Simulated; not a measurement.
bcc Ti (high-temperature phase) was calculated with PBE-D4 (PAW).

Run with plane-wave cutoff 500 eV, no spin polarisation, scalar-relativistic PAW data made under PBE.

Computed at the level's own relaxed cell.

Question: What does this level give for the volume per atom and lattice parameter a?

Answer: 
volume per atom: 17.01 Å³/atom
lattice parameter a: 3.240 Å

Note: symmetry holds this phase in the static calculation, where it need not be a minimum; held by symmetry at 0 K, a high-temperature phase can be a saddle point.

Computed values are for the static lattice.

The result took very roughly 60 core-seconds.

The program is a quantum-chemistry and plane-wave code.
